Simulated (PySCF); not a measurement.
# PBE0/STO-6G run of HBS (hydrogen boron sulfide)

What is the vertical ionisation energy of HBS (hydrogen boron sulfide) at PBE0/STO-6G? 

The calculation is run with PySCF 2.14.0.

9 further runs of the same task are left out: 9 set aside as unsound or not needed.

### 1 The system as given

HBS has 3 atoms, charge 0, and is taken as a singlet. As SMILES, `B=S`. The coordinates come from a PBE0-D4/def2-TZVP relaxation.

Bond lengths: B1–S2 1.598 Å, B1–H3 1.175 Å. Angles: S2–B1–H3 180.0°.

### 2 A single-point energy at PBE0/STO-6G

Contents of calc.py:

```python
from pyscf import gto, dft

mol = gto.M(
    atom='''
B   -0.038660  -0.014560   0.134750
S    0.399170   0.147640  -1.393290
H   -0.360510  -0.133080   1.258530
''',
    verbose=3,
    charge=0,
    spin=0,
    basis='sto-6g',
    max_memory=1860,
)

ks = dft.RKS(mol)
ks.xc = 'pbe0'
ks.conv_tol = 1e-10
ks.grids.level = 5
ks.kernel()
if not ks.converged:
    ks = ks.newton().run(ks.mo_coeff, ks.mo_occ)

etot = ks.e_tot
print('E(%s) = %.9f' % ('PBE0', etot))
```

Run with:

```console
$ OMP_NUM_THREADS=1 python calc.py
```

The log of the run:

```text
converged SCF energy = -422.020153913193
E(PBE0) = -422.020153913
```

Wall time 1.9 s (1 thread of Arm Neoverse V1, shared host); peak memory 0.17 GiB.

### 3 The doublet cation, same level

Contents of run.py:

```python
from pyscf import gto, dft

mol = gto.M(
    atom='''
B       -0.038660      -0.014560       0.134750
S        0.399170       0.147640      -1.393290
H       -0.360510      -0.133080       1.258530
''',
    charge=1,
    max_memory=1860,
    verbose=4,
    basis='sto-6g',
    spin=1,
)

mf = dft.UKS(mol, xc='pbe0')
mf.grids.level = 5
mf.conv_tol = 1e-10
mf.kernel()
if not mf.converged:
    mf = mf.newton().run(mf.mo_coeff, mf.mo_occ)

e_final = mf.e_tot
print('E(%s) = %.9f' % ('PBE0', e_final))
```

Run with:

```console
$ OMP_NUM_THREADS=1 python run.py
```

The log of the run:

```text
PySCF version 2.14.0

[INPUT] num. atoms = 3
[INPUT] num. electrons = 21
[INPUT] charge = 1
[INPUT] spin (= nelec alpha-beta = 2S) = 1
[INPUT] symmetry False subgroup None
[INPUT] Mole.unit = angstrom
[INPUT] Symbol           X                Y                Z      unit          X                Y                Z       unit  Magmom
[INPUT]  1 B     -0.038660000000  -0.014560000000   0.134750000000 AA   -0.073056811976  -0.027514412374   0.254640595285 Bohr   0.0
[INPUT]  2 S      0.399170000000   0.147640000000  -1.393290000000 AA    0.754321977143   0.278999165031  -2.632936512095 Bohr   0.0
[INPUT]  3 H     -0.360510000000  -0.133080000000   1.258530000000 AA   -0.681265165167  -0.251484752657   2.378277019549 Bohr   0.0

nuclear repulsion = 31.8010848419822
number of shells = 9
number of NR pGTOs = 90
number of NR cGTOs = 15
basis = sto-6g
ecp = {}

[... 32 lines left out ...]
WARN: beta  nocc = 10  HOMO -0.286547257833186 >= LUMO -0.286547147935013
[... 38 lines left out ...]
converged SCF energy = -421.677409461207  <S^2> = 0.75167449  2S+1 = 2.0016738
E(PBE0) = -421.677409461
```

Run time: 2.6 s. Hardware: 1 thread of Arm Neoverse V1, shared host; peak memory 0.18 GiB.

### 4 Summary of results

Level: PBE0/STO-6G.

| quantity | value |
| --- | --- |
| singlet HBS: total energy | -422.02015 Eh |
| singlet HBS: dipole moment | 0.31 D |
| singlet HBS: HOMO energy | -5.67 eV |
| singlet HBS: LUMO energy | 3.03 eV |
| singlet HBS: HOMO–LUMO gap | 8.71 eV |
| doublet cation: total energy | -421.67741 Eh |
| doublet cation: HOMO energy (highest over α and β) | -15.72 eV |
| doublet cation: LUMO energy (lowest over α and β) | -12.89 eV |
| doublet cation: ⟨S²⟩ | 0.752 |
| vertical ionisation energy (to the doublet cation) | 9.327 eV |

What this shows: The vertical ionisation energy comes to 9.33 eV (215 kcal/mol). The negative HOMO energy of the first species, 5.67 eV, lies 3.65 eV below that difference. In a minimal basis such a difference can be off by several eV, whatever the method. Mulliken charges (singlet HBS) run from -0.05 on B1 to +0.07 on S2. Mulliken charges (doublet cation) run from +0.12 on H3 to +0.60 on S2.
